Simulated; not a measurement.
Input:

Input:
```yaml
crystal:
  periodic: [false, false, false]
  atoms:
    - {symbol: B, position_ang: [0.45597942, 0.29501841, 0.12355219]}
    - {symbol: Cl, position_ang: [1.22619047, -0.93754670, -0.90301683]}
    - {symbol: Cl, position_ang: [-0.67245989, -0.43560679, 1.42753191]}
    - {symbol: Cl, position_ang: [-1.00693175, 1.12693864, -0.70006740]}
basis:
  gaussian:
    orbitals: def2-TZVP
hamiltonian:
  xc: b3lyp
  dispersion: d3bj
magnetization: {spin_polarized: true, initial_magnetization: 2}
relax: {f_tol: 0.002, max_steps: 150}
```

### Question
What final total energy does it print?

### Answer
-1405.50346 Eh (B3LYP-D3(BJ)/def2-TZVP), for BCl3 relaxed in its triplet state (unrestricted, ⟨S²⟩ = 2.006). This is an excited state; the ground state of BCl3 is a closed-shell singlet. The basis has 142 functions.
